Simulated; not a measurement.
Consider the substitution at a C–C bond: `C#CCCC` + H–F → `C#CCCF` + CH₄.

Isolated molecules relaxed with PBE0-D4/def2-TZVP; ΔE leaves out vibrations. CCSD(T)/CBS adds triple-zeta CCSD(T) − MP2 to the extrapolated MP2 energy (def2 sets, frozen cores). This one scheme is used for every species. Functionals use def2-TZVPP. HSE06 is defined as in plane-wave codes. Each species was taken in one conformer, which may not be the lowest.

CCSD(T)/CBS gives +10.1 kcal/mol.

(1) Another level gave +7.5 kcal/mol. Which?
A. HF/def2-TZVPP
B. B97M-V/def2-TZVPP
C. HSE06/def2-TZVPP
D. CCSD(T)/def2-TZVPP

Largest T1 diagnostic among the species: 0.011.

Answers

(1) C. HSE06 7.5, B97M-V 5.6, CCSD(T)/def2-TZVPP 9.1, HF/def2-TZVPP 4.2 kcal/mol.

At CCSD(T), def2-SVP lies −3.6 kcal/mol from the extrapolated value and def2-TZVPP −1.0 kcal/mol. Leaving LDA and LC-ωPBE aside and taking each functional with its dispersion term where it has one, the values, not all of them listed here, spread over 4.3 kcal/mol, from BLYP-D4 to PBE-QIDH. LDA lies +1.8 kcal/mol from PBE without D4.

CCSD(T)/CBS has its own doubt, a few kJ/mol and more with outer-core shells, so smaller differences from it don't rank the levels.

Wall-clock times of runs on species here (2 to 13 atoms): BLYP-D4/def2-TZVPP single point (4 runs), 0.15 to 2.2 s each; PBE0-D4/def2-TZVP vibrational analysis (4 runs), 1.2 s to 2.6 min each. They ran on 2 to 4 threads of Arm Neoverse V1 (where recorded). Some hosts were shared with other jobs. The program was a development build.
